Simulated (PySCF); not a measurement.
Gas-phase reaction: 2 CH3SiF3 + 2 CF → 2 SiF4 + C + C3H6 (cyclic)

Computed with PySCF (xtb for GFN2) and rigid-rotor harmonic-oscillator thermochemistry at 1 bar. † marks an energy on the PBE0/def2-TZVP geometry and frequencies; other levels use their own. MP2 freezes the core. 6-31G* has spherical d functions here. Open shells (unrestricted): CF (multiplicity 2), C (multiplicity 3); the rest are closed-shell singlets. GFN2 has no spin-polarisation term. Spin-orbit splitting is ignored; it lowers the true energy and changes the entropy of CF, C. MP2 isn't extrapolated to the basis-set limit.

```
level               ΔH°(298 K), kJ
------------------  --------------
GFN2-xTB                      -450
HF/6-31G*                     -370
M06-2X/def2-TZVP†       (withheld)
MP2/def2-SVP†                 -383
PBE/def2-TZVP†                -315
PBE0/def2-QZVP†               -356
PBE0/def2-TZVP                -351
LDA/def2-TZVP†          (withheld)
ωB97M-V/def2-TZVP†      (withheld)
ωB97X-V/def2-TZVP†      (withheld)
```

Complete the blanks.


- M06-2X/def2-TZVP†, ΔH°(298 K), kJ: -389
- LDA/def2-TZVP†, ΔH°(298 K), kJ: -353
- ωB97M-V/def2-TZVP†, ΔH°(298 K), kJ: -347
- ωB97X-V/def2-TZVP†, ΔH°(298 K), kJ: -343
